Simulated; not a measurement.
Surface energy of relaxed, unreconstructed slabs of bcc Li (J/m²), each level at its own lattice constant:

```tsv
face	atoms in the slab	LDA	PBE	PBEsol
(100)	8	0.52	0.46	0.49
(110)	6	0.56	0.49	0.52
(111)	18	0.59	0.54	0.56
(211)	12	0.60	0.54	?
```

### Question
Estimate the withheld value from the ratio of PBEsol and PBE on the other faces.

### Answer
Ratios: (100) 1.065, (110) 1.061, (111) 1.037; mean 1.054. For the (211) face: 0.54 × 1.054 = 0.57 J/m². The run gives 0.56 J/m². The difference, like the spread of the ratios between faces, is within the rounding of the table's values.

The lowest value belongs to the (100) face at every level.

The program's density-functional and Hartree–Fock values are scalar-relativistic unless marked +SOC, with PAW data made under PBE.

The program is a quantum-chemistry and plane-wave code.
